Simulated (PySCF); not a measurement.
## One molecule, many functionals

C5H10O.
Z-matrix (Å and degrees, PBE0-D3(BJ)/def2-SVP geometry), rows numbered from 1:
```
C 
C   1  1.5256
C   2  1.4978  1  113.27
C   3  1.3402  2  122.80  1  -117.87
O   4  1.3444  3  128.41  2   179.33
C   5  1.3985  4  117.47  3    -0.83
H   1  1.1011  2  110.94  3    61.11
H   1  1.1012  2  111.48  3  -178.34
H   1  1.1020  2  111.19  3   -58.31
H   2  1.1034  1  109.72  3  -122.59
H   2  1.1055  1  108.87  3   122.09
H   3  1.0950  2  116.85  1    60.95
H   4  1.0954  3  121.24  2    -0.92
H   6  1.0976  5  107.11  4  -179.49
H   6  1.1053  5  111.55  4   -60.12
H   6  1.1053  5  111.58  4    61.15
```

Linear-response calculations in the def2-SVPD basis (PySCF; singlets by full response, triplets Tamm–Dancoff, core orbitals frozen in the response; HF means time-dependent Hartree–Fock). 'Strongest' is the level of largest summed f among the singlets computed (10 roots, of which the last may lack a degenerate partner); it can jump between rows when another state enters that window. S1 is the lowest singlet of each run and needn't be the same state throughout; f(S1) is that of one state. One conformer (not necessarily the lowest) at the PBE0-D3(BJ)/def2-SVP geometry, without solvent, vibrations or thermal averaging.

```csv
functional,kind,S1 (eV),f(S1),strongest (eV),T1 (eV),HOMO (eV),gap (eV),"ionisation energy, ΔSCF (eV)"
LDA,LDA,5.50,0.039,6.42,4.50,-5.39,5.05,8.50
PBE,GGA,5.39,0.034,6.52,4.33,-5.22,5.09,8.29
B3LYP,"global hybrid, 20% exact exchange",5.84,0.036,6.74,4.34,-6.18,6.65,8.44
PBE0,"global hybrid, 25% exact exchange",6.10,0.040,6.88,4.29,-6.38,7.14,8.40
BHandHLYP,"global hybrid, 50% exact exchange",6.49,0.044,6.95,4.26,-7.44,8.68,8.38
CAM-B3LYP,range-separated hybrid,6.34,0.041,6.81,4.30,-7.70,9.11,8.51
wB97X-D,range-separated hybrid,6.61,0.053,6.90,4.43,-8.22,10.61,8.46
HF,Hartree–Fock,7.20,0.061,7.31,3.88,-9.00,11.68,not settled
```

What does LC-wPBE (range-separated hybrid) give?

S1 (eV) 7.01, f(S1) 0.360, strongest (eV) 7.01, T1 (eV) 4.18, HOMO (eV) -9.00, gap (eV) 11.46, ionisation energy, ΔSCF (eV) 8.55. S1 runs from 5.39 eV (PBE) to 7.20 eV (HF), a spread of 1.81 eV, while the orbital gap spreads over 6.6 eV. Along PBE (0%), B3LYP (20%), PBE0 (25%), BHandHLYP (50%), HF (100%) S1 rises with the share of exact exchange. −ε(HOMO) comes closest to its own ΔSCF ionisation energy with wB97X-D (-0.24 eV) and misses most with LDA (-3.12 eV). 'Not settled' means that the ion's SCF failed to converge or may have ended in another state than the lowest.

Cost: 9 timed runs behind this (inputs of 16 atoms) needed 13 to 76 s of wall time each (median 43 s), on one thread (processor not recorded). Among them: TDDFT HF/def2-SVPD, 13 s; TDDFT PBE0/def2-SVPD, 41 s; TDDFT B3LYP/def2-SVPD, 42 s; TDDFT PBE/def2-SVPD, 53 s; TDDFT wB97X-D/def2-SVPD, 61 s; TDDFT LC-wPBE/def2-SVPD, 76 s. Each time covers all that its run computed.
